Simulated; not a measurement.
We consider rutile SnO₂, described by PBE (plane waves, PAW).

A relaxed, unreconstructed slab of the (100) face has 18 atoms, two equal faces of 15.630 Å² each and an energy of -42951.9424 eV. A bulk cell of 6 atoms with the same orientation and in-plane k mesh has -14318.0025 eV. Energies are extrapolated to zero smearing.

Numerical settings: plane-wave cutoff 500 eV, 6×8×1 k mesh (along the axes of the cell as run), gaussian smearing 0.02 eV, scalar-relativistic PAW data made under PBE.

Worked out: γ = (E_slab − N E_bulk per atom)/2A = [-42951.9424 − 18 × (-14318.0025/6)]/(2 × 15.630) = 0.0661 eV/Å². With 16.022 J/m² per eV/Å² this is 1.06 J/m², or 1.03 eV per surface cell and face.
